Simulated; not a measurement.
A first try at a ranking of conformers of C₃H₈OS, SMILES COCSC, using the program, Python API.

`c3h8os.py`:
```python
"""Rank force-field conformers of C3H8OS by single points."""

import dft as az
from rdkit import Chem
from rdkit.Chem import AllChem


def main() -> None:
    rd = Chem.AddHs(Chem.MolFromSmiles("COCSC"))
    ids = list(AllChem.EmbedMultipleConfs(rd, numConfs=20, randomSeed=569, pruneRmsThresh=0.4))
    field = [energy for _, energy in AllChem.MMFFOptimizeMoleculeConfs(rd)]
    distinct = {round(e, 2): i for i, e in zip(ids, field)}
    chosen = sorted(distinct.items())[:4]
    found = []
    for force_field, index in chosen:
        geometry = az.Crystal.molecule()
        for atom, xyz in zip(rd.GetAtoms(), rd.GetConformer(index).GetPositions()):
            geometry = geometry.atom(atom.GetSymbol(), xyz.round(5).tolist())
        base = (
            geometry.calculation()
            .basis(gaussian="6-31G*")
            .functional("pbe0")
            .basis(500)
        )
        found.append(base.run(threads=1).report["free_energy_ev"])
    print("conformer   MMFF (kcal/mol)   this level (eV)")
    for (force_field, index), e in zip(chosen, found):
        print(f"{index:9d} {force_field - chosen[0][0]:17.2f} {(e - min(found)):17.3f}")


if __name__ == "__main__":
    main()
```

```console
$ python c3h8os.py
Traceback (most recent call last):
  File "c3h8os.py", line 32, in <module>
    main()
    ~~~~^^
  File "c3h8os.py", line 25, in main
    found.append(base.run(threads=1).report["free_energy_ev"])
                 ~~~~~~~~^^^^^^^^^^^
  ...
dft.RefusalError: invalid value for `basis.gaussian`: such a run doesn't read basis.ecutwfc; remove what it names
$ echo $?
1
```
(Library frames cut from the traceback.)

Why does it end like this?

The fault: a plane-wave cutoff beside a Gaussian basis. The change:

```diff
--- before
+++ after
@@ -22,3 +22,2 @@
             .functional("pbe0")
-            .basis(500)
         )
```

The mended script runs so:

```console
$ python c3h8os.py
conformer   MMFF (kcal/mol)   this level (eV)
        7              0.00             0.084
        6              0.06             0.000
        4              2.28             0.158
        0              2.32             0.243
```

The conformers keep their force-field geometries. Timing: 15 s on 1 thread of Arm Neoverse V1, on a shared host, peak memory 0.31 GiB.
